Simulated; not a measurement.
Program: an electronic-structure code. Geometries: PBE0-D4/def2-TZVP. ΔE: electronic, gas phase. CBS: MP2 limit from def2 TZ/QZ plus the TZ coupled-cluster correction, frozen cores. Functionals use def2-TZVPP. B3LYP here is the variant with VWN-RPA as its local correlation; programs differ in this. One conformer a species, not always the lowest.

`N=CCC=N` → `CC1N=C1N`  (isomerisation)

(1) Is it downhill or uphill in electronic energy at CCSD(T)/CBS, and by how much? (Estimate.)

(2) What do these levels give: PBE-D4, r2SCAN-D4, PBE0-D4, PBE, r2SCAN, B3LYP, MP2/def2-TZVPP, CCSD/def2-TZVPP, CCSD(T)/def2-TZVPP, HF/def2-QZVPP, HF/CBS(def2), MP2/CBS(def2)? (Best estimate.)

Largest T1 diagnostic among the species: 0.013.

Answers

(1) The calculation gave: Uphill: ΔE = +13.3 kcal/mol.

(2) The calculation gave: PBE-D4 7.5, r2SCAN-D4 8.1, PBE0-D4 7.1, PBE 7.5, r2SCAN 8.1, B3LYP 12.4, MP2/def2-TZVPP 9.2, CCSD/def2-TZVPP 14.2, CCSD(T)/def2-TZVPP 13.8, HF/def2-QZVPP 17.2, HF/CBS(def2) 17.2, MP2/CBS(def2) 8.7 kcal/mol.

In def2-TZVPP, CCSD(T) changes the Hartree–Fock value by −3.5 kcal/mol (the triples alone add −0.4 kcal/mol) and MP2 changes it by −8.0 kcal/mol.

Wall times of runs on species here (11 atoms): PBE0-D4/def2-TZVPP single point (2 runs), 2 to 3.4 s each; CCSD(T)/def2-TZVPP single point (2 runs), 1.7 to 1.8 min each. They ran on 4 threads of Arm Neoverse V2 or Intel Xeon Platinum 8259CL. The hosts were shared, so the times are rough. The program was a development build.
